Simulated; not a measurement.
# What each rung costs, and what it gives

Saddle point of C$_{3}$H$_{7}$F, closed shell (C₃H₇F (CC(C)F) → C₃H₆ (C=CC) + HF; bonds formed: F1–H8; bonds broken: F1–C2, C5–H8), PBE0-D4/def2-TZVP structure:

```xyz
11
angstrom
F -1.7896 0.6077 0.0385
C -0.0770 -0.2179 -0.4298
H -0.5367 -0.7048 -1.2828
C 0.1303 -1.0427 0.7773
C 0.5106 1.0418 -0.6087
H 1.2089 1.3931 0.1433
H 0.6403 1.4172 -1.6167
H -0.7102 1.2905 -0.2404
H 0.3562 -0.4222 1.6445
H -0.7298 -1.6744 0.9888
H 0.9970 -1.6883 0.5859
```

Barriers are electronic and count from the start structure reached by relaxing down the imaginary mode.

Basis: as named in each row; cores frozen in the correlated methods. B3LYP uses VWN-RPA correlation. Extrapolation: Hartree–Fock as exp(−7.88 √X), correlation as X^−2.97.

Times are rough, for one single point on 4 threads of a shared host (Intel Xeon 6975P-C).

The estimate by CCSD(T) at an estimated basis limit (MP2 extrapolated from triple and quadruple zeta, plus CCSD(T) − MP2 in triple zeta) is 60.75 kcal/mol.

| method | basis | time (s) | barrier (kcal/mol) | method less estimate |
| --- | --- | --- | --- | --- |
| HF | STO-3G | under 1 | 151.93 | 91.19 |
| PBE-D4 | STO-3G | under 1 | 85.54 | 24.79 |
| SPW92 | def2-SVP | under 1 | 54.37 | -6.38 |
| B3LYP-D4 | 6-31G | under 1 | 56.78 | -3.96 |
| PBE-D4 | def2-SVP | under 1 | 54.86 | -5.88 |
| PBE0-D4 | def2-SVP | under 1 | 62.21 | 1.46 |
| SPW92 | def2-TZVPP | under 1 | 50.15 | -10.60 |
| PBE-D4 | def2-TZVPP | under 1 | 51.06 | -9.68 |
| BLYP-D4 | def2-TZVPP | under 1 | 50.54 | -10.21 |
| B3LYP-D4 | def2-TZVPP | under 1 | 56.69 | -4.06 |
| BHLYP-D4 | def2-TZVPP | under 1 | 64.36 | 3.61 |
| PBE0-D4 | def2-TZVPP | 1 | 58.64 | -2.11 |
| wB97M-V | def2-SVP | 1 | 63.04 | 2.30 |
| CAM-B3LYP-D4 | def2-TZVPP | 1 | 59.44 | -1.31 |
| r2SCAN-D4 | def2-TZVPP | 1 | 55.36 | -5.39 |
| r2SCAN0-D4 | def2-TZVPP | 1 | 60.78 | 0.03 |
| CCSD(T) | def2-SVP | 2 | 67.73 | 6.98 |
| B2PLYP | def2-TZVPP | 2 | 58.50 | -2.25 |
| PBE-QIDH | def2-TZVPP | 2 | 62.77 | 2.02 |
| RPA on PBE | def2-TZVPP | 2 | 61.20 | 0.46 |
| wB97X-V | def2-TZVPP | 2 | 61.39 | 0.64 |
| wB97M-V | def2-TZVPP | 2 | 59.15 | -1.59 |
| B97M-V | def2-TZVPP | 2 | 58.54 | -2.21 |
| MP2 | def2-QZVPP | 9 | 60.58 | -0.17 |
| CCSD(T) | def2-TZVPP | 23 | 62.23 | 1.48 |

All methods are single points on the PBE0-D4 structures.

No T1 diagnostic of these runs exceeds 0.019.
